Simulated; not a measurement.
Species: H2O2, charge 0, singlet. H2O2 (hydrogen peroxide, SMILES OO).
wB97X-D3(BJ)/def2-SVP geometry:
```
O
H 1 0.9684
O 1 1.4227 2 101.07
H 3 0.9684 1 101.07 2 -117.69
```

Hartree-Fock and CCSD(T) correlation energies in hartree. UHF or UKS for unpaired electrons; spin-orbit terms are left out. Correlated methods leave the cores frozen. No relativity.

```tsv
basis	X	E(HF)	E(corr, CCSD(T))
cc-pVTZ	3	-150.83735	-0.52055
cc-pVQZ	4	-150.84970	-0.55794
cc-pV5Z	5	-150.85306	withheld
```

Task: Fit E(corr) = E∞ + A/X³ to X = 3 and 4, predict X = 5, and compare with the run.

Result: A = (-0.52055 - (-0.55794))/(1/27 - 1/64) = 1.7462; E∞ = -0.55794 - A/64 = -0.58522; at X = 5, E∞ + A/125 = -0.57125. The run gave -0.57143, 0.18 mEh below the prediction. The same form on X = 4 and 5 gives E∞ = -0.58558, 0.36 mEh below the first estimate.
